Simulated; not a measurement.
# What each rung costs, and what it gives

The pair of HCl (SMILES Cl, atoms 1–2) and CO₂ (SMILES O=C=O, atoms 3–5), both closed shells, in one local arrangement (a lower one may exist), relaxed at PBE0-D4/def2-TZVP:

```json
{"atom": "Cl1", "x (Å)": "-0.1342", "y (Å)": "0.3540", "z (Å)": "-2.8411"}
{"atom": "H2", "x (Å)": "0.0209", "y (Å)": "-0.1564", "z (Å)": "-1.6757"}
{"atom": "O3", "x (Å)": "-0.0876", "y (Å)": "0.4412", "z (Å)": "2.5363"}
{"atom": "C4", "x (Å)": "0.0373", "y (Å)": "-0.0639", "z (Å)": "1.5064"}
{"atom": "O5", "x (Å)": "0.1638", "y (Å)": "-0.5751", "z (Å)": "0.4740"}
```

Interaction energies are counterpoise-corrected; the time is that of the whole pair.

Basis: as named in each row; cores frozen in the correlated methods. B3LYP uses VWN-RPA correlation. Extrapolation: Hartree–Fock as exp(−7.88 √X), correlation as X^−2.97.

Times are rough, for one single point on 2 threads of a shared host (Arm Neoverse V1).

The estimate by CCSD(T) at an estimated basis limit (MP2 extrapolated from triple and quadruple zeta, plus CCSD(T) − MP2 in triple zeta) is -7.6 kJ/mol.

```json
{"method": "HF", "basis": "STO-3G", "time (s)": "under 1", "interaction energy (kJ/mol)": "-5.6", "method less estimate": "2.1"}
{"method": "PBE-D4", "basis": "STO-3G", "time (s)": "under 1", "interaction energy (kJ/mol)": "-11.3", "method less estimate": "-3.6"}
{"method": "SPW92", "basis": "def2-SVP", "time (s)": "under 1", "interaction energy (kJ/mol)": "-12.9", "method less estimate": "-5.3"}
{"method": "PBE-D4", "basis": "def2-SVP", "time (s)": "under 1", "interaction energy (kJ/mol)": "-9.0", "method less estimate": "-1.3"}
{"method": "B3LYP-D4", "basis": "6-31G", "time (s)": "under 1", "interaction energy (kJ/mol)": "-11.8", "method less estimate": "-4.2"}
{"method": "PBE0-D4", "basis": "def2-SVP", "time (s)": "under 1", "interaction energy (kJ/mol)": "-9.1", "method less estimate": "-1.5"}
{"method": "CCSD(T)", "basis": "def2-SVP", "time (s)": "1", "interaction energy (kJ/mol)": "-5.6", "method less estimate": "2.1"}
{"method": "PBE-D4", "basis": "def2-TZVPPD", "time (s)": "2", "interaction energy (kJ/mol)": "-8.2", "method less estimate": "-0.5"}
{"method": "revPBE-D4", "basis": "def2-TZVPPD", "time (s)": "2", "interaction energy (kJ/mol)": "-6.6", "method less estimate": "1.1"}
{"method": "BLYP-D4", "basis": "def2-TZVPPD", "time (s)": "2", "interaction energy (kJ/mol)": "-7.2", "method less estimate": "0.4"}
{"method": "PBE0-D4", "basis": "def2-TZVPPD", "time (s)": "2", "interaction energy (kJ/mol)": "-7.8", "method less estimate": "-0.2"}
{"method": "HSE06-D4", "basis": "def2-TZVPPD", "time (s)": "2", "interaction energy (kJ/mol)": "-7.9", "method less estimate": "-0.2"}
{"method": "B3LYP-D4", "basis": "def2-TZVPPD", "time (s)": "3", "interaction energy (kJ/mol)": "-7.7", "method less estimate": "-0.1"}
{"method": "wB97M-V", "basis": "def2-SVP", "time (s)": "3", "interaction energy (kJ/mol)": "-8.4", "method less estimate": "-0.7"}
{"method": "r2SCAN-D4", "basis": "def2-TZVPPD", "time (s)": "3", "interaction energy (kJ/mol)": "-7.1", "method less estimate": "0.5"}
{"method": "B2PLYP", "basis": "def2-TZVPPD", "time (s)": "4", "interaction energy (kJ/mol)": "-6.1", "method less estimate": "1.6"}
{"method": "B97M-V", "basis": "def2-TZVPPD", "time (s)": "6", "interaction energy (kJ/mol)": "-7.7", "method less estimate": "0.0"}
{"method": "wB97X-V", "basis": "def2-TZVPPD", "time (s)": "6", "interaction energy (kJ/mol)": "-7.3", "method less estimate": "0.4"}
{"method": "wB97M-V", "basis": "def2-TZVPPD", "time (s)": "8", "interaction energy (kJ/mol)": "-7.0", "method less estimate": "0.6"}
{"method": "MP2", "basis": "def2-QZVPPD", "time (s)": "9", "interaction energy (kJ/mol)": "-7.9", "method less estimate": "-0.3"}
{"method": "CCSD(T)", "basis": "def2-TZVPPD", "time (s)": "45", "interaction energy (kJ/mol)": "-6.7", "method less estimate": "0.9"}
```

T1 diagnostic: at most 0.019.
